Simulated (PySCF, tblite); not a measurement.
# C4H6: changes of charge

Aim: compute the changes of charge of C4H6 (`C#CCC`).

Computed with tblite 0.8.0 and PySCF 2.14.0 and routines of our own; the level stands in each step. Atoms count from 0.

## Step 1: The starting structure

10 atoms, charge 0, multiplicity 1; geometry from: start built from the parent or by distance geometry.

## Step 2: Geometry optimisation with GFN2-xTB

The job: settings as JSON, then the geometry in Å.

```
{"job": {"kind": "relax", "xc": "GFN2-xTB", "basis": "xTB"}, "charge": 0, "multiplicity": 1}
C      2.254800     0.015100    -0.090600
C      1.061800    -0.254800     0.088900
C     -0.314700    -0.612200     0.360400
C     -1.167200     0.546100    -0.248500
H      3.263900     0.273500    -0.244000
H     -0.497000    -0.720500     1.420200
H     -0.542200    -1.548100    -0.196400
H     -2.051600     0.107400    -0.661200
H     -0.557800     0.953900    -1.046900
H     -1.432200     1.249100     0.573100
```

Command:

```sh
OMP_NUM_THREADS=1 python redox_run.py task.json out
```

The driver reads the jobs from task.json and runs them one after another.

Standard output:

```text
step      E/eV     max force
  0    -313.89232    4.184
  1    -313.59659   12.049
  2    -314.04403    0.944
  3    -314.06937    0.545
  4    -314.10484    0.456
  5    -314.11076    0.271
  6    -314.11921    0.186
  7    -314.12132    0.164
  8    -314.12274    0.110
  9    -314.12365    0.102
 10    -314.12501    0.128
 11    -314.12637    0.133
 12    -314.12778    0.108
 13    -314.12926    0.144
 14    -314.13138    0.166
 15    -314.13462    0.247
 16    -314.13824    0.241
 17    -314.14099    0.153
 18    -314.14392    0.151
 19    -314.14684    0.248
 20    -314.15077    0.296
 21    -314.15573    0.245
 22    -314.16114    0.151
 23    -314.16584    0.164
 24    -314.16845    0.161
 25    -314.16949    0.115
 26    -314.16960    0.232
 27    -314.17131    0.126
 28    -314.17275    0.082
 29    -314.17546    0.115
 30    -314.17700    0.105
 31    -314.17857    0.112
 32    -314.18018    0.110
 33    -314.18193    0.091
 34    -314.18301    0.067
 35    -314.18362    0.061
 36    -314.18411    0.057
 37    -314.18453    0.064
 38    -314.18505    0.072
 39    -314.18567    0.069
 40    -314.18633    0.052
 41    -314.18657    0.046
 42    -314.18687    0.043
 43    -314.18716    0.051
 44    -314.18748    0.055
 45    -314.18775    0.056
 46    -314.18796    0.053
 47    -314.18818    0.052
 48    -314.18847    0.066
 49    -314.18871    0.055
 50    -314.18883    0.024
 51    -314.18886    0.012
 52    -314.18888    0.016
 53    -314.18889    0.015
 54    -314.18890    0.008
```

Along the way: (not every step is listed) (the energy doesn't fall at every step)

```tsv
step	energy from step 0 (eV)	largest force (eV/Å)
0	0.0000	4.1844
1	0.2957	12.0494
2	-0.1517	0.9438
3	-0.1771	0.5449
4	-0.2125	0.4555
5	-0.2184	0.2705
6	-0.2269	0.1860
7	-0.2290	0.1642
8	-0.2304	0.1101
12	-0.2355	0.1082
16	-0.2459	0.2411
20	-0.2585	0.2961
24	-0.2761	0.1605
28	-0.2804	0.0823
32	-0.2879	0.1099
36	-0.2918	0.0574
40	-0.2940	0.0518
44	-0.2952	0.0552
48	-0.2962	0.0656
49	-0.2964	0.0548
50	-0.2965	0.0243
51	-0.2965	0.0124
52	-0.2966	0.0161
53	-0.2966	0.0150
54	-0.2966	0.0075
```

Close pairs (by a distance rule), those that changed most:

```tsv
bond	before (Å)	after (Å)	change (Å)
C0–C1	1.236	1.196	-0.040
C2–C3	1.562	1.529	-0.033
C3–H9	1.113	1.088	-0.025
C2–H6	1.113	1.094	-0.018
C3–H7	1.070	1.088	+0.018
C2–H5	1.081	1.094	+0.013
C0–H4	1.053	1.049	-0.004
C3–H8	1.084	1.088	+0.004
```

The final coordinates are the input of the step that follows.

## Step 3: Infrared spectrum with GFN2-xTB

The job: settings as JSON, then the geometry in Å.

```
{"job": {"kind": "ir", "xc": "GFN2-xTB", "basis": "xTB"}, "charge": 0, "multiplicity": 1}
C      2.266927     0.050467     0.052851
C      1.117259    -0.269299     0.137386
C     -0.284417    -0.626001     0.229508
C     -1.179466     0.519075    -0.245554
H      3.278430     0.318260    -0.018178
H     -0.517391    -0.874349     1.269413
H     -0.462429    -1.516700    -0.380777
H     -2.226645     0.233111    -0.172532
H     -0.957914     0.769083    -1.280834
H     -1.016590     1.405662     0.363660
```

Standard output:

```text
mode    cm-1     km/mol
  1     183.5      0.10
  2     196.3      0.04
  3     311.5      0.01
  4     455.5      1.71
  5     640.5     24.38
  6     664.7     17.79
  7     816.6      5.78
  8     899.6      8.80
  9    1074.2      0.57
 10    1082.9      0.06
 11    1083.8      2.67
 12    1230.7      0.63
 13    1316.5      0.67
 14    1409.8      0.52
 15    1454.8      0.77
 16    1496.4      2.38
 17    1503.5      2.72
 18    2298.8     17.47
 19    2941.4     32.72
 20    2956.6     33.57
 21    3032.2     46.73
 22    3036.1     42.48
 23    3041.3     24.33
 24    3399.0      2.00
ZPE 218.474  H(298)-E 234.540  G(298)-E 147.438 kJ/mol  S 292.14 J/(mol K)
```

Which atoms move in the most intense modes:

```tsv
cm⁻¹	km/mol	atoms
640	24.4	H4 82 %, C0 12 %
665	17.8	H4 82 %, C0 11 %
2299	17.5	C1 59 %, C0 31 %
2941	32.7	H6 47 %, H5 44 %
2957	33.6	H5 49 %, H6 46 %
3032	46.7	H7 88 %
3036	42.5	H9 58 %, H8 32 %
3041	24.3	H8 59 %, H9 32 %
```

## Step 4: Optimising the geometry at PBE0-D3(BJ)/ma-def2-SVP

The job, as its differences from that of step 3:

```diff
@@ -1,2 +1,2 @@
-{"job": {"kind": "ir", "xc": "GFN2-xTB", "basis": "xTB"}, "charge": 0, "multiplicity": 1}
+{"job": {"xc": "PBE0", "basis": "ma-def2-SVP", "d3": "d3bj", "grid": 1, "kind": "geom"}, "charge": 0, "multiplicity": 1}
 C      2.266927     0.050467     0.052851
```

Standard output:

```text
step   0  E = -155.66251253  max force = 0.025143
step   1  E = -155.66422798  max force = 0.003623
step   2  E = -155.66424888  max force = 0.000242
step   3  E = -155.66425033  max force = 0.000192
optimisation converged
```

It took 15 s on 1 thread of Arm Neoverse N1, shared host; peak memory 0.39 GiB.

The steps of the relaxation:

```tsv
step	energy from step 0 (eV)	largest force component (eV/Å)
0	0.0000	1.2929
1	-0.0467	0.1863
2	-0.0472	0.0124
3	-0.0473	0.0099
```

Distances of close pairs at the start and the end, largest changes first:

```tsv
bond	before (Å)	after (Å)	change (Å)
C0–H4	1.049	1.074	+0.026
C0–C1	1.196	1.212	+0.016
C3–H7	1.088	1.100	+0.012
C3–H8	1.088	1.100	+0.012
C3–H9	1.088	1.100	+0.012
C2–H5	1.094	1.103	+0.009
C2–H6	1.094	1.103	+0.009
C1–C2	1.449	1.458	+0.009
```

The end geometry stands in the next job.

```tsv
at the end point	value
point group (found at 0.08 Å tolerance)	Cs
rotational constants (GHz, main isotopes)	27.637, 4.502, 4.068
dipole moment (D)	0.84
```

## Step 5: Harmonic vibrations (C4H6): PBE0-D3(BJ)/ma-def2-SVP

The job: settings as JSON, then the geometry in Å.

```
{"job": {"xc": "PBE0", "basis": "ma-def2-SVP", "d3": "d3bj", "grid": 2, "kind": "hessian"}, "charge": 0, "multiplicity": 1}
C      2.307510     0.055801     0.060901
C      1.138796    -0.257069     0.139018
C     -0.274377    -0.606699     0.222340
C     -1.206084     0.509091    -0.247749
H      3.344875     0.326866    -0.006723
H     -0.509338    -0.879925     1.265207
H     -0.447721    -1.518948    -0.373660
H     -2.256909     0.194443    -0.163909
H     -1.008629     0.771878    -1.297261
H     -1.070063     1.417335     0.357343
```

Standard output:

```text
coarse grid: 8064 points
cycle   1  E = -155.6101304760  dE =  2.495e-01  |g| = 3.188e-01  |ddm| = 3.952e+00
cycle   2  E = -155.6155856433  dE = -5.455e-03  |g| = 2.886e-01  |ddm| = 1.261e+00
cycle   3  E = -155.6391642642  dE = -2.358e-02  |g| = 2.528e-02  |ddm| = 5.352e-01
cycle   4  E = -155.6392337059  dE = -6.944e-05  |g| = 1.946e-02  |ddm| = 4.965e-02
cycle   5  E = -155.6393180665  dE = -8.436e-05  |g| = 7.401e-03  |ddm| = 2.311e-02
cycle   6  E = -155.6393310435  dE = -1.298e-05  |g| = 1.631e-03  |ddm| = 9.048e-03
cycle   7  E = -155.6393317818  dE = -7.383e-07  |g| = 1.580e-04  |ddm| = 2.316e-03
final grid: 77064 points
cycle   8  E = -155.6642608585  dE = -1.745e-05  |g| = 5.294e-03  |ddm| = 5.929e-02
cycle   9  E = -155.6642590123  dE =  1.846e-06  |g| = 5.962e-03  |ddm| = 1.439e-02
cycle  10  E = -155.6642681405  dE = -9.128e-06  |g| = 1.408e-03  |ddm| = 7.332e-03
cycle  11  E = -155.6642686472  dE = -5.067e-07  |g| = 1.835e-04  |ddm| = 1.468e-03
cycle  12  E = -155.6642686550  dE = -7.822e-09  |g| = 5.629e-05  |ddm| = 2.876e-04
cycle  13  E = -155.6642686559  dE = -8.748e-10  |g| = 8.063e-06  |ddm| = 9.797e-05
cycle  14  E = -155.6642686559  dE = -1.535e-11  |g| = 8.375e-07  |ddm| = 2.028e-05
converged SCF energy = -155.6642686559

mode    cm-1
  1     204.2
  2     226.1
  3     373.4
  4     527.7
  5     687.2
  6     695.8
  7     781.8
  8     866.0
  9    1049.4
 10    1089.4
 11    1089.9
 12    1270.5
 13    1339.2
 14    1394.6
 15    1442.9
 16    1468.1
 17    1477.3
 18    2238.3
 19    3057.8
 20    3065.1
 21    3104.7
 22    3164.9
 23    3168.2
 24    3480.7
ZPE 222.885  H(298)-E 238.374  G(298)-E 152.439 kJ/mol  S 288.23 J/(mol K)
```

It took 2.7 min on 1 thread of Arm Neoverse N1, shared host; peak memory 1.4 GiB.

Zero-point energy 222.88 kJ/mol (xTB gave 218.47).

## Step 6: Single point (C4H6): PBE0-D3(BJ)/ma-def2-TZVP

Geometry: PBE0-D3(BJ)/ma-def2-SVP.

The job, as its differences from that of step 5:

```diff
@@ -1,2 +1,2 @@
-{"job": {"xc": "PBE0", "basis": "ma-def2-SVP", "d3": "d3bj", "grid": 2, "kind": "hessian"}, "charge": 0, "multiplicity": 1}
+{"job": {"kind": "sp", "xc": "PBE0", "basis": "ma-def2-TZVP", "d3": "d3bj", "grid": 2}, "charge": 0, "multiplicity": 1}
 C      2.307510     0.055801     0.060901
```

Standard output:

```text
coarse grid: 8064 points
cycle   1  E = -155.8021804126  dE =  2.736e-01  |g| = 3.731e-01  |ddm| = 2.519e+00
cycle   2  E = -155.8057769635  dE = -3.597e-03  |g| = 3.514e-01  |ddm| = 1.152e+00
cycle   3  E = -155.8386885612  dE = -3.291e-02  |g| = 2.567e-02  |ddm| = 5.490e-01
cycle   4  E = -155.8388239405  dE = -1.354e-04  |g| = 1.016e-02  |ddm| = 4.233e-02
cycle   5  E = -155.8388460545  dE = -2.211e-05  |g| = 3.560e-03  |ddm| = 1.438e-02
cycle   6  E = -155.8388483620  dE = -2.307e-06  |g| = 1.821e-03  |ddm| = 5.162e-03
final grid: 77064 points
cycle   7  E = -155.8293252036  dE = -3.305e-05  |g| = 7.500e-03  |ddm| = 1.995e-01
cycle   8  E = -155.8292963865  dE =  2.882e-05  |g| = 1.298e-02  |ddm| = 1.741e-02
cycle   9  E = -155.8293377797  dE = -4.139e-05  |g| = 2.648e-03  |ddm| = 1.002e-02
cycle  10  E = -155.8293394806  dE = -1.701e-06  |g| = 2.150e-04  |ddm| = 1.872e-03
cycle  11  E = -155.8293394899  dE = -9.277e-09  |g| = 8.555e-05  |ddm| = 3.492e-04
converged SCF energy = -155.8293394899
```

It took 12 s on 1 thread of Arm Neoverse N1, shared host; peak memory 0.6 GiB.

Orbitals, density, ELF and potential are computed afterwards from the orbital file.

Frontier orbitals at PBE0/ma-def2-TZVP, with the share of their density that lies nearest to each atom:

```tsv
orbital	energy (eV)	lies on
HOMO	-7.63	C0, C1 about 41 % each
LUMO	0.08	H7 23 %; H5, H6 about 17 % each; H8, H9 about 11 % each
```

ELF in a plane through or near 6 of the atoms.

Ten even steps from '0' (0.00) to '9' (1.00):
```
0000000000000000000000000000
0000000000000000000000000000
0000000000000000000000000000
0000000000000000000000000000
0000000000000000000000000000
0000012222210002220000000000
0000588655540014652100000000
0002999977762015545553000000
0003999946874124217997000000
0002999763836568139999200000
0000588737476749879999200000
0000024678748492526997000000
0000012577767423312673000000
0000001355432466300000000000
0000000122100243100000000000
0000000000000011000000000000
0000000000000000000000000000
0000000000000000000000000000
0000000000000000000000000000
0000000000000000000000000000
```
The map spans 11.8 Å across and 7.8 Å up, centred on the molecule. Atoms in the plane (x, y in Å): C0 (-2.3, 0.2), C1 (-1.2, -0.2), C2 (0.2, -0.7), C3 (1.2, 0.5), H4 (-3.3, 0.6), H7 (2.3, 0.1).

log10 of the density (e/Å³) in the same plane.

Values, 10 rows by 14 columns:
```
-4.0 -4.0 -4.0 -4.0 -4.0 -4.0 -4.0 -4.0 -4.0 -4.0 -4.0 -4.0 -4.0 -4.0
-4.0 -4.0 -4.0 -3.8 -3.5 -3.5 -3.6 -3.3 -3.0 -3.3 -3.9 -4.0 -4.0 -4.0
-4.0 -4.0 -3.3 -2.7 -2.4 -2.4 -2.7 -2.3 -1.8 -2.1 -3.0 -4.0 -4.0 -4.0
-4.0 -3.5 -2.0 -1.1 -0.9 -1.1 -1.6 -1.2 -0.4 -0.9 -1.9 -3.1 -4.0 -4.0
-4.0 -3.1 -1.4  0.2  0.1 -0.1 -0.6 -0.6  0.8  0.0 -1.0 -2.5 -3.9 -4.0
-4.0 -3.3 -1.7 -0.5  0.2  0.5  0.3  0.3  0.1  0.0 -0.8 -2.4 -3.9 -4.0
-4.0 -3.7 -2.5 -1.5 -0.7 -0.3 -0.1  0.9 -0.5 -1.3 -1.8 -2.9 -4.0 -4.0
-4.0 -4.0 -3.4 -2.6 -2.0 -1.7 -1.4 -0.7 -1.2 -2.4 -3.2 -3.9 -4.0 -4.0
-4.0 -4.0 -4.0 -3.7 -3.2 -3.1 -2.7 -2.2 -2.5 -3.4 -4.0 -4.0 -4.0 -4.0
-4.0 -4.0 -4.0 -4.0 -4.0 -4.0 -3.7 -3.4 -3.6 -4.0 -4.0 -4.0 -4.0 -4.0
```
The map spans 11.8 Å across and 7.8 Å up, centred on the molecule. Atoms in the plane (x, y in Å): C0 (-2.3, 0.2), C1 (-1.2, -0.2), C2 (0.2, -0.7), C3 (1.2, 0.5), H4 (-3.3, 0.6), H7 (2.3, 0.1).

On the surface of density 0.002 e/bohr³ the electrostatic potential runs from -0.93 V near C0 to 1.41 V near H4.

## Step 7: Single point (C₄H₆+ (doublet)): PBE0-D3(BJ)/ma-def2-TZVP

Geometry: PBE0-D3(BJ)/ma-def2-SVP, that of another charge or spin state.

The job, as its differences from that of step 6:

```diff
@@ -1,2 +1,2 @@
-{"job": {"kind": "sp", "xc": "PBE0", "basis": "ma-def2-TZVP", "d3": "d3bj", "grid": 2}, "charge": 0, "multiplicity": 1}
+{"job": {"kind": "sp", "xc": "PBE0", "basis": "ma-def2-TZVP", "d3": "d3bj", "grid": 2}, "charge": 1, "multiplicity": 2}
 C      2.307510     0.055801     0.060901
```

Standard output:

```text
final grid: 77064 points
cycle   1  E = -155.4624232638  dE = -1.445e-09  |g| = 1.793e-05  |ddm| = 6.755e-05
converged SCF energy = -155.4624232638
```

Wall time 40 s (1 thread of Arm Neoverse N1, shared host); peak memory 0.59 GiB.

## Step 8: Geometry optimisation with GFN2-xTB

This step treats C₄H₆+ (doublet), labelled `[CH]=[C+]CC` (the label fixes atoms and charge, not where charge and spin sit).

The job: settings as JSON, then the geometry in Å.

```
{"job": {"kind": "relax", "xc": "GFN2-xTB", "basis": "xTB"}, "charge": 1, "multiplicity": 2}
C      2.323800     0.049700     0.055600
C      1.128100    -0.248400     0.116000
C     -0.256900    -0.614300     0.225500
C     -1.208600     0.523700    -0.268400
H      3.341700     0.323000     0.004600
H     -0.520300    -0.881600     1.256400
H     -0.447300    -1.513100    -0.384700
H     -2.245500     0.203500    -0.158900
H     -0.999600     0.765000    -1.298500
H     -1.079400     1.414700     0.362600
```

Standard output:

```text
step      E/eV     max force
  0    -299.84951    2.178
  1    -299.91898    2.099
  2    -299.92369    1.924
  3    -299.95978    0.349
  4    -299.96823    0.221
  5    -299.97662    0.256
  6    -299.97880    0.143
  7    -299.98088    0.109
  8    -299.98202    0.130
  9    -299.98252    0.063
 10    -299.98269    0.039
 11    -299.98283    0.033
 12    -299.98295    0.035
 13    -299.98303    0.030
 14    -299.98312    0.035
 15    -299.98325    0.048
 16    -299.98342    0.062
 17    -299.98357    0.049
 18    -299.98368    0.029
 19    -299.98379    0.038
 20    -299.98392    0.059
 21    -299.98409    0.060
 22    -299.98421    0.035
 23    -299.98426    0.016
 24    -299.98428    0.017
 25    -299.98430    0.022
 26    -299.98433    0.023
 27    -299.98435    0.014
 28    -299.98435    0.005
```

Relaxation path:

```tsv
step	energy from step 0 (eV)	largest force (eV/Å)
0	0.0000	2.1777
1	-0.0695	2.0990
2	-0.0742	1.9242
3	-0.1103	0.3493
4	-0.1187	0.2205
5	-0.1271	0.2561
6	-0.1293	0.1431
7	-0.1314	0.1089
8	-0.1325	0.1297
9	-0.1330	0.0633
10	-0.1332	0.0391
11	-0.1333	0.0329
12	-0.1334	0.0354
13	-0.1335	0.0299
14	-0.1336	0.0354
15	-0.1337	0.0478
16	-0.1339	0.0618
17	-0.1341	0.0489
18	-0.1342	0.0291
19	-0.1343	0.0379
20	-0.1344	0.0585
21	-0.1346	0.0601
22	-0.1347	0.0349
23	-0.1347	0.0158
24	-0.1348	0.0171
25	-0.1348	0.0218
26	-0.1348	0.0226
27	-0.1348	0.0137
28	-0.1348	0.0046
```

Close pairs (by a distance rule), those that changed most:

```tsv
bond	before (Å)	after (Å)	change (Å)
C2–C3	1.564	1.497	-0.067
C1–C2	1.437	1.415	-0.021
C3–H8	1.078	1.098	+0.019
C0–C1	1.234	1.217	-0.017
C2–H5	1.097	1.111	+0.014
C2–H6	1.103	1.111	+0.009
C3–H7	1.091	1.087	-0.004
C0–H4	1.055	1.057	+0.002
```

The final coordinates are the input of the step that follows.

## Step 9: Infrared spectrum with GFN2-xTB

The job: settings as JSON, then the geometry in Å.

```
{"job": {"kind": "ir", "xc": "GFN2-xTB", "basis": "xTB"}, "charge": 1, "multiplicity": 2}
C      2.311217     0.040154     0.065567
C      1.127315    -0.235138     0.126970
C     -0.250833    -0.549944     0.194946
C     -1.219958     0.500564    -0.248746
H      3.342921     0.266923     0.016210
H     -0.481829    -0.896281     1.225515
H     -0.418860    -1.504255    -0.349501
H     -2.246218     0.154799    -0.153525
H     -1.033925     0.812861    -1.284622
H     -1.094005     1.432398     0.317637
```

Standard output:

```text
mode    cm-1     km/mol
  1     121.9      7.63
  2     196.0      0.53
  3     313.3     32.13
  4     488.6      2.05
  5     595.7     60.10
  6     639.5     41.39
  7     681.3     47.62
  8     863.2      0.67
  9     910.3     11.37
 10     929.5      6.12
 11    1045.7     18.14
 12    1087.0     71.41
 13    1206.3    223.53
 14    1264.8     26.41
 15    1268.7     40.97
 16    1328.2    237.01
 17    1412.0      5.72
 18    2143.2    286.79
 19    2709.6     73.06
 20    2788.1     58.97
 21    2895.5     39.07
 22    2943.7    113.82
 23    3062.8      9.37
 24    3301.5    159.04
ZPE 204.541  H(298)-E 221.277  G(298)-E 131.212 kJ/mol  S 302.08 J/(mol K)
```

The strongest bands and the atoms that carry them (share of the mass-weighted mode):

```tsv
cm⁻¹	km/mol	atoms
596	60.1	C2 28 %, H6 25 %, H5 25 %
1087	71.4	C3 29 %, C2 21 %, H5 17 %, H6 17 %
1206	223.5	H5 46 %, H6 46 %
1328	237.0	H9 41 %, H8 41 %, C3 10 %
2143	286.8	C1 60 %, C0 30 %
2710	73.1	H6 46 %, H5 46 %
2944	113.8	H9 48 %, H8 47 %
3302	159.0	H4 86 %, C0 13 %
```

## Step 10: Optimising the geometry at PBE0-D3(BJ)/ma-def2-SVP

This step treats C₄H₆+ (doublet), labelled `[CH]=[C+]CC` (the label fixes atoms and charge, not where charge and spin sit).

The job, as its differences from that of step 9:

```diff
@@ -1,2 +1,2 @@
-{"job": {"kind": "ir", "xc": "GFN2-xTB", "basis": "xTB"}, "charge": 1, "multiplicity": 2}
+{"job": {"xc": "PBE0", "basis": "ma-def2-SVP", "d3": "d3bj", "grid": 1, "kind": "geom"}, "charge": 1, "multiplicity": 2}
 C      2.311217     0.040154     0.065567
```

Standard output:

```text
step   0  E = -155.29631434  max force = 0.062583
step   1  E = -155.30048997  max force = 0.004025
step   2  E = -155.30056309  max force = 0.000463
step   3  E = -155.30056955  max force = 0.000330
optimisation converged
```

Wall time 26 s (1 thread of Arm Neoverse N1, shared host); peak memory 0.4 GiB.

The steps of the relaxation:

```tsv
step	energy from step 0 (eV)	largest force component (eV/Å)
0	0.0000	3.2181
1	-0.1136	0.2070
2	-0.1156	0.0238
3	-0.1158	0.0170
```

Close pairs (by a distance rule), those that changed most:

```tsv
bond	before (Å)	after (Å)	change (Å)
C0–C1	1.217	1.250	+0.033
C0–H4	1.057	1.086	+0.029
C2–C3	1.497	1.517	+0.021
C2–H6	1.111	1.124	+0.012
C2–H5	1.111	1.124	+0.012
C3–H7	1.087	1.097	+0.010
C1–C2	1.415	1.409	-0.006
C3–H9	1.098	1.100	+0.002
```

The final coordinates are the input of the step that follows.

```tsv
at the end point	value
point group (found at 0.08 Å tolerance)	Cs
rotational constants (GHz, main isotopes)	30.541, 4.327, 3.971
⟨S²⟩	0.754
```

## Step 11: Harmonic vibrations (C4H6+ (doublet), [CH]=[C+]CC): PBE0-D3(BJ)/ma-def2-SVP

The job: settings as JSON, then the geometry in Å.

```
{"job": {"xc": "PBE0", "basis": "ma-def2-SVP", "d3": "d3bj", "grid": 2, "kind": "hessian"}, "charge": 1, "multiplicity": 2}
C      2.350843     0.050194     0.063439
C      1.129152    -0.210778     0.117838
C     -0.243901    -0.521235     0.184839
C     -1.262066     0.513619    -0.255976
H      3.412583     0.274296     0.017253
H     -0.410238    -0.897473     1.230471
H     -0.349178    -1.507649    -0.342895
H     -2.271748     0.101221    -0.134341
H     -1.120114     0.785242    -1.312626
H     -1.183002     1.430386     0.346976
```

Standard output:

```text
coarse grid: 8064 points
cycle   1  E = -155.2541113965  dE =  5.956e-01  |g| = 1.792e-01  |ddm| = 2.745e+00
cycle   2  E = -155.2466395618  dE =  7.472e-03  |g| = 2.087e-01  |ddm| = 7.014e-01
cycle   3  E = -155.2744705072  dE = -2.783e-02  |g| = 4.991e-02  |ddm| = 3.428e-01
cycle   4  E = -155.2756673978  dE = -1.197e-03  |g| = 2.612e-02  |ddm| = 8.593e-02
cycle   5  E = -155.2760180681  dE = -3.507e-04  |g| = 8.154e-03  |ddm| = 3.581e-02
cycle   6  E = -155.2760626886  dE = -4.462e-05  |g| = 5.145e-03  |ddm| = 1.525e-02
cycle   7  E = -155.2760812191  dE = -1.853e-05  |g| = 1.107e-03  |ddm| = 7.980e-03
cycle   8  E = -155.2760844868  dE = -3.268e-06  |g| = 5.197e-04  |ddm| = 4.351e-03
final grid: 77064 points
cycle   9  E = -155.3005664785  dE = -1.547e-05  |g| = 3.290e-03  |ddm| = 3.380e-02
cycle  10  E = -155.3005652107  dE =  1.268e-06  |g| = 3.713e-03  |ddm| = 7.588e-03
cycle  11  E = -155.3005723032  dE = -7.093e-06  |g| = 7.430e-04  |ddm| = 3.940e-03
cycle  12  E = -155.3005726495  dE = -3.462e-07  |g| = 1.890e-04  |ddm| = 1.139e-03
cycle  13  E = -155.3005727072  dE = -5.770e-08  |g| = 1.324e-04  |ddm| = 4.473e-04
cycle  14  E = -155.3005727579  dE = -5.068e-08  |g| = 7.190e-05  |ddm| = 4.996e-04
cycle  15  E = -155.3005727848  dE = -2.691e-08  |g| = 3.240e-05  |ddm| = 4.812e-04
cycle  16  E = -155.3005727917  dE = -6.961e-09  |g| = 2.182e-05  |ddm| = 1.873e-04
cycle  17  E = -155.3005727958  dE = -4.044e-09  |g| = 1.825e-05  |ddm| = 1.112e-04
cycle  18  E = -155.3005728069  dE = -1.112e-08  |g| = 1.342e-05  |ddm| = 3.677e-04
cycle  19  E = -155.3005728178  dE = -1.093e-08  |g| = 6.252e-06  |ddm| = 6.623e-04
cycle  20  E = -155.3005728189  dE = -1.072e-09  |g| = 3.638e-06  |ddm| = 2.273e-04
cycle  21  E = -155.3005728189  dE = -4.491e-11  |g| = 2.990e-06  |ddm| = 3.350e-05
converged SCF energy = -155.3005728189

mode    cm-1
  1      89.9
  2     198.6
  3     274.5
  4     511.6
  5     530.1
  6     658.9
  7     717.7
  8     871.0
  9     888.6
 10    1017.0
 11    1069.8
 12    1115.2
 13    1174.3
 14    1308.7
 15    1389.6
 16    1440.5
 17    1452.9
 18    2094.5
 19    2843.4
 20    2893.5
 21    3070.7
 22    3169.6
 23    3200.2
 24    3373.7
ZPE 211.469  H(298)-E 228.413  G(298)-E 137.748 kJ/mol  S 304.09 J/(mol K)
```

Wall time 5.5 min (1 thread of Arm Neoverse N1, shared host); peak memory 1.7 GiB.

Zero-point energy 211.47 kJ/mol (xTB gave 204.54).

[end of part 1 of 4]
